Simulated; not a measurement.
Born–Oppenheimer molecular dynamics of CH6BCl (9 atoms, charge 0, multiplicity 1). It starts at the highest image of a converged band, a first-order saddle point between two minima.

Theory: RKS B3LYP-D4/6-31G* in the program.

```
ensemble                      : NVE (velocity Verlet)
time step                     : 0.5 fs
steps asked                   : 200
starting velocities drawn for : 100 K
seed                          : 6475
```

Frames 5 fs apart, positions in Å, forces in eV/Å.

Velocities at 40 fs (Å/ps):

```
B 3.92 15.06 -2.85
C 0.52 6.09 2.41
H -0.61 -1.48 -4.54
H -0.41 2.38 0.97
H -0.95 12.93 -1.52
H -2.61 17.95 -6.20
H 2.21 19.43 8.41
Cl -1.08 -5.63 0.86
H -7.81 -87.47 -25.39
```

```xyz
9
Properties=species:S:1:pos:R:3:forces:R:3 time_fs=40 energy_less_start_eV=-0.628 T=794
B 0.019 0.041 0.291 0.15 0.57 0.87
C 0.019 0.172 1.882 -0.38 -0.09 -0.28
H -0.963 -0.152 2.262 0.18 0.12 0.24
H 0.803 -0.449 2.328 0.04 0.09 0.14
H 0.178 1.210 2.247 -0.03 -0.33 -0.33
H 1.050 0.023 -0.283 0.36 -0.17 -0.30
H -0.975 0.208 -0.324 -0.32 0.00 -0.21
Cl -0.321 -2.542 0.342 0.03 -0.22 -0.31
H -0.537 -2.739 1.593 -0.02 0.03 0.17
9
Properties=species:S:1:pos:R:3:forces:R:3 time_fs=45 energy_less_start_eV=-0.600 T=763
B 0.040 0.123 0.288 -0.06 0.46 0.58
C 0.019 0.201 1.890 0.08 -0.57 -0.86
H -0.949 -0.140 2.267 -0.08 0.14 0.18
H 0.803 -0.418 2.347 0.03 0.21 0.03
H 0.169 1.235 2.210 0.04 0.23 0.09
H 1.072 0.091 -0.342 -0.24 -0.15 0.18
H -0.996 0.301 -0.308 0.24 -0.12 0.02
Cl -0.326 -2.571 0.344 -0.18 -0.75 0.50
H -0.579 -3.171 1.495 0.18 0.53 -0.73
9
Properties=species:S:1:pos:R:3:forces:R:3 time_fs=50 energy_less_start_eV=-0.602 T=765
B 0.059 0.214 0.299 -0.34 -0.09 0.32
C 0.020 0.222 1.882 0.13 0.37 -0.25
H -0.942 -0.094 2.308 0.04 0.09 -0.14
H 0.814 -0.345 2.374 0.13 0.02 -0.05
H 0.163 1.283 2.180 -0.04 -0.17 0.01
H 1.060 0.127 -0.369 -0.07 0.01 0.30
H -0.978 0.372 -0.296 0.15 0.03 0.01
Cl -0.332 -2.604 0.349 -0.10 -0.65 0.06
H -0.588 -3.488 1.275 0.09 0.38 -0.25
9
Properties=species:S:1:pos:R:3:forces:R:3 time_fs=55 energy_less_start_eV=-0.574 T=735
B 0.070 0.303 0.317 -0.39 -0.57 0.23
C 0.024 0.249 1.870 0.39 0.64 0.44
H -0.932 -0.031 2.324 -0.04 -0.15 -0.17
H 0.847 -0.263 2.386 -0.10 -0.09 -0.20
H 0.152 1.313 2.158 0.00 0.06 0.00
H 1.044 0.163 -0.337 0.50 0.10 -0.01
H -0.936 0.453 -0.287 -0.34 0.25 -0.18
Cl -0.339 -2.642 0.355 -0.02 -0.26 -0.15
H -0.577 -3.736 0.993 -0.01 0.01 0.04
9
Properties=species:S:1:pos:R:3:forces:R:3 time_fs=60 energy_less_start_eV=-0.565 T=724
B 0.074 0.381 0.337 -0.04 -0.50 -1.11
C 0.034 0.287 1.865 -0.06 0.61 0.56
H -0.927 0.002 2.303 0.03 -0.18 -0.01
H 0.869 -0.205 2.360 0.05 -0.24 0.02
H 0.141 1.357 2.137 0.02 0.16 0.08
H 1.108 0.225 -0.290 -0.35 0.23 0.26
H -0.942 0.584 -0.302 0.38 0.09 0.24
Cl -0.346 -2.682 0.359 -0.18 -1.17 0.24
H -0.563 -3.943 0.714 0.17 1.00 -0.29
9
Properties=species:S:1:pos:R:3:forces:R:3 time_fs=65 energy_less_start_eV=-0.609 T=774
B 0.077 0.448 0.338 0.23 -0.05 -0.06
C 0.044 0.338 1.871 -0.14 0.24 0.36
H -0.916 -0.001 2.279 0.10 0.04 0.14
H 0.889 -0.191 2.330 -0.18 0.10 0.01
H 0.134 1.422 2.135 0.00 -0.31 0.14
H 1.125 0.333 -0.203 0.21 0.01 -0.39
H -0.890 0.740 -0.282 -0.22 0.04 -0.19
Cl -0.354 -2.728 0.365 0.08 0.52 0.03
H -0.521 -3.988 0.378 -0.08 -0.61 -0.03
9
Properties=species:S:1:pos:R:3:forces:R:3 time_fs=70 energy_less_start_eV=-0.589 T=751
B 0.085 0.514 0.335 0.40 0.52 -0.03
C 0.050 0.392 1.883 -0.35 -0.62 -0.34
H -0.888 0.002 2.286 -0.12 0.13 0.15
H 0.884 -0.164 2.308 0.17 0.06 0.16
H 0.128 1.446 2.171 0.05 0.27 0.32
H 1.165 0.448 -0.188 -0.19 -0.11 -0.26
H -0.866 0.900 -0.290 0.04 -0.25 -0.01
Cl -0.362 -2.773 0.371 -0.12 -1.24 -0.25
H -0.485 -4.062 0.040 0.12 1.23 0.27
9
Properties=species:S:1:pos:R:3:forces:R:3 time_fs=75 energy_less_start_eV=-0.641 T=809
B 0.101 0.591 0.331 0.26 0.63 0.00
C 0.051 0.437 1.890 0.06 0.02 0.11
H -0.877 0.035 2.321 0.02 0.12 -0.13
H 0.901 -0.116 2.315 -0.10 0.12 -0.03
H 0.130 1.492 2.264 -0.02 -0.44 -0.16
H 1.169 0.536 -0.235 -0.29 -0.17 0.04
H -0.840 1.006 -0.302 0.07 -0.32 0.14
Cl -0.371 -2.825 0.376 0.02 0.37 0.26
H -0.430 -3.934 -0.254 -0.02 -0.33 -0.23
9
Properties=species:S:1:pos:R:3:forces:R:3 time_fs=80 energy_less_start_eV=-0.626 T=792
B 0.122 0.681 0.330 -0.20 -0.02 0.72
C 0.053 0.480 1.898 0.31 -0.05 -0.31
H -0.873 0.089 2.329 -0.14 -0.16 -0.23
H 0.908 -0.051 2.322 0.02 -0.24 -0.02
H 0.129 1.481 2.335 0.01 0.49 -0.03
H 1.129 0.586 -0.282 0.43 -0.11 -0.04
H -0.814 1.048 -0.293 -0.44 0.05 -0.10
Cl -0.379 -2.877 0.381 0.01 -0.61 -0.65
H -0.373 -3.801 -0.565 0.00 0.67 0.66
9
Properties=species:S:1:pos:R:3:forces:R:3 time_fs=85 energy_less_start_eV=-0.634 T=801
B 0.140 0.770 0.340 -0.35 -0.47 -0.17
C 0.060 0.525 1.901 0.33 0.62 0.03
H -0.888 0.115 2.283 0.12 -0.03 -0.25
H 0.909 -0.030 2.321 -0.14 -0.10 -0.09
H 0.129 1.533 2.385 -0.05 -0.27 -0.27
H 1.151 0.615 -0.322 -0.27 0.18 0.44
H -0.856 1.089 -0.287 0.35 0.01 0.31
Cl -0.388 -2.931 0.383 0.03 -0.14 -0.33
H -0.320 -3.561 -0.755 -0.02 0.19 0.33
9
Properties=species:S:1:pos:R:3:forces:R:3 time_fs=90 energy_less_start_eV=-0.645 T=813
B 0.150 0.850 0.350 -0.23 -0.73 0.51
C 0.074 0.579 1.903 0.11 -0.11 -0.58
H -0.886 0.132 2.184 -0.04 0.07 0.06
H 0.887 -0.035 2.304 0.04 0.08 0.00
H 0.119 1.560 2.390 -0.02 0.21 0.24
H 1.143 0.678 -0.280 0.25 0.17 -0.08
H -0.847 1.142 -0.230 -0.11 0.27 -0.14
Cl -0.396 -2.986 0.383 0.02 0.01 -0.17
H -0.268 -3.263 -0.876 -0.02 0.04 0.17
9
Properties=species:S:1:pos:R:3:forces:R:3 time_fs=95 energy_less_start_eV=-0.611 T=775
B 0.155 0.915 0.369 0.12 -0.14 -0.04
C 0.089 0.633 1.896 -0.36 -0.14 -0.03
H -0.886 0.166 2.097 0.04 0.14 0.29
H 0.871 -0.022 2.288 0.14 0.18 0.07
H 0.104 1.605 2.432 -0.01 -0.27 -0.01
H 1.174 0.780 -0.245 -0.02 0.07 -0.14
H -0.848 1.250 -0.194 0.08 0.11 -0.12
Cl -0.404 -3.041 0.381 0.15 0.11 -1.07
H -0.225 -2.967 -0.933 -0.14 -0.07 1.06
```

Of the whole run (100 fs, mean temperature of the second half 773 K): The conserved energy stayed within 0.043 meV per atom of its start (net change 0.024 meV per atom), so the integration is sound. The kinetic energy rose, since the run started high on the potential surface and went downhill. It ends in pieces (CH5B + ClH), so much of that is their flight and rotation, not heat. A run of 0.1 ps of so small a system gives no equilibrium averages. The orbitals stay closed-shell, which can raise the energy where a bond breaks towards radicals; this wasn't checked here.

The run took 6.7 min on 1 thread of Arm Neoverse V1, with other jobs on the host, peak memory 0.11 GiB.
